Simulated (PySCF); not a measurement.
**Atomic charges against the basis set**

Compound: 1,2-hexadiene, C₆H₁₀.
Geometry (PBE0-D3(BJ)/def2-SVP, Å), atoms numbered from 1 in this order:
```xyz
16
C6H10 angstrom
C      3.286    0.176   -0.177
C      2.188   -0.066    0.492
C      1.085   -0.298    1.159
C     -0.247    0.340    0.879
C     -1.296   -0.663    0.399
C     -2.656   -0.029    0.156
H      3.983    0.962    0.134
H      3.548   -0.403   -1.070
H      1.123   -1.036    1.973
H     -0.612    0.827    1.802
H     -0.124    1.140    0.132
H     -0.931   -1.143   -0.524
H     -1.388   -1.474    1.143
H     -3.389   -0.769   -0.200
H     -3.059    0.421    1.078
H     -2.596    0.770   -0.600
```

PBE0 throughout (PySCF), one geometry, spherical d and f functions. Geometry: PBE0-D3(BJ)/def2-SVP, one conformer, isolated molecule. Atoms taken as equivalent share a column and are averaged. The first 7 of 11 kinds of atom are listed.

Mulliken charges (e):

| basis | functions | C1 | C2 | C3 | C4 | C5 | C6 | H7/H8 |
| --- | --- | --- | --- | --- | --- | --- | --- | --- |
| STO-3G | 40 | -0.203 | -0.003 | -0.112 | -0.141 | -0.136 | -0.231 | +0.094 |
| 6-31G | 74 | -0.477 | +0.163 | -0.252 | -0.345 | -0.310 | -0.493 | +0.182 |
| 6-31G* | 104 | -0.575 | +0.305 | -0.318 | -0.350 | -0.317 | -0.526 | +0.191 |
| def2-SVP | 134 | -0.236 | +0.140 | -0.216 | -0.013 | -0.116 | -0.068 | +0.080 |
| 6-311+G(2d,p) | 222 | -0.882 | +0.666 | -0.087 | -0.307 | -0.068 | -0.686 | +0.135 |
| def2-TZVP | 246 | -0.319 | -0.006 | -0.181 | -0.136 | -0.199 | -0.358 | +0.145 |

IAO charges (e):

```tsv
basis	functions	C1	C2	C3	C4	C5	C6	H7/H8
STO-3G	40	-0.312	+0.022	-0.175	-0.253	-0.252	-0.392	+0.145
6-31G	74	-0.370	+0.024	-0.195	-0.257	-0.251	-0.430	+0.168
6-31G*	104	-0.360	+0.024	-0.189	-0.243	-0.239	-0.409	+0.163
def2-SVP	134	-0.355	+0.024	-0.187	-0.239	-0.233	-0.398	+0.160
6-311+G(2d,p)	222	-0.378	+0.024	-0.197	-0.250	-0.246	-0.422	+0.170
def2-TZVP	246	-0.377	+0.025	-0.196	-0.250	-0.246	-0.422	+0.170
```

Problem. Which scheme is steadiest as the basis changes?

Solution. Largest range over the bases for any column: IAO 0.07 e, Mulliken 0.68 e. IAO charges move least and Mulliken charges most, counted in e. Without the minimal STO-3G basis the ranges are IAO 0.03, Mulliken 0.67 e.

Problem. How much do the charges still move between the two largest bases, 6-311+G(2d,p) and def2-TZVP?

Solution. At most, over all atoms: Mulliken 0.672 e, IAO 0.001 e.

Problem. What do the same runs give for the total energy, the frontier levels and the dipole moment?

Solution. 
| basis | energy (Eh) | HOMO (eV) | LUMO (eV) | μ (D) |
| --- | --- | --- | --- | --- |
| STO-3G | -231.4953 | -5.39 | 3.69 | 0.42 |
| 6-31G | -234.2503 | -6.96 | 0.88 | 0.44 |
| 6-31G* | -234.2999 | -6.93 | 0.86 | 0.44 |
| def2-SVP | -234.1385 | -7.13 | 0.54 | 0.47 |
| 6-311+G(2d,p) | -234.3699 | -7.18 | 0.06 | 0.52 |
| def2-TZVP | -234.3876 | -7.17 | 0.32 | 0.51 |

Wall times with 16 atoms in the input: PBE0/STO-3G NMR shielding, 2.4 s; PBE0/6-31G NMR shielding, 4.7 s; PBE0/6-31G* NMR shielding, 6.8 s; PBE0/def2-SVP NMR shielding, 9.2 s; PBE0/6-311+G(2d,p) NMR shielding, 19 s; PBE0/def2-TZVP NMR shielding, 24 s. They ran on one thread (processor not recorded). The times give a sense of scale, and aren't a controlled comparison.
